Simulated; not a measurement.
`C=CCN` and `C=CCF` differ in one atom or group.

PBE0-D4/def2-TZVP geometries, multiplicity 1. Each molecule was computed in one conformer, which needn't be the lowest.

| property | `C=CCN` |
| --- | --- |
| HOMO–LUMO gap (B3LYP/def2-TZVPP) / eV | 6.63 |
| LUMO energy (PBE0/def2-TZVPP) / eV | 0.25 |
| LUMO energy (ωB97M-V/def2-TZVPP) / eV | 2.19 |
| size of the dipole moment (B3LYP/def2-TZVPP) / D | 1.40 |
| LUMO energy (B3LYP/def2-TZVPP) / eV | -0.02 |
| HOMO energy (B3LYP/def2-TZVPP) / eV | -6.65 |

(1) What does the change do to each property? (Estimate.)

## Answers

(1) The program gave:
| property | `C=CCF` | shift |
| --- | --- | --- |
| HOMO–LUMO gap (B3LYP/def2-TZVPP) / eV | 7.39 | 0.76 |
| LUMO energy (PBE0/def2-TZVPP) / eV | 0.18 | -0.07 |
| LUMO energy (ωB97M-V/def2-TZVPP) / eV | 2.31 | 0.12 |
| size of the dipole moment (B3LYP/def2-TZVPP) / D | 1.70 | 0.30 |
| LUMO energy (B3LYP/def2-TZVPP) / eV | -0.08 | -0.06 |
| HOMO energy (B3LYP/def2-TZVPP) / eV | -7.46 | -0.81 |

With PBE0 the HOMO falls by 0.81 eV and the LUMO falls by 0.07 eV, so the gap widens by about 0.74 eV. PBE moves the HOMO by -1.14 eV and ωB97M-V by -0.67 eV. The zero-point energy changes by -64.6 kJ/mol with -6 modes. Dipoles are sizes alone; their direction can turn.

B3LYP here is the variant with VWN-RPA as its local correlation; programs differ in this.

Positive LUMOs are unbound, so they and the gaps depend on the basis.

Wall-clock times of runs on species here (9 to 11 atoms): PBE0-D4/def2-TZVPP single point (2 runs), 1.9 to 2.4 s each; B97M-V/def2-TZVPP single point (2 runs), 6 s each; PBE0-D4/def2-TZVP relaxation (2 runs), 14 to 18 s each; PBE0-D4/def2-TZVP vibrational analysis (2 runs), 86 to 89 s each. They ran on 2 threads of AMD EPYC 7R13 (where recorded). Some hosts were shared, so the times are rough. The program was a development build.
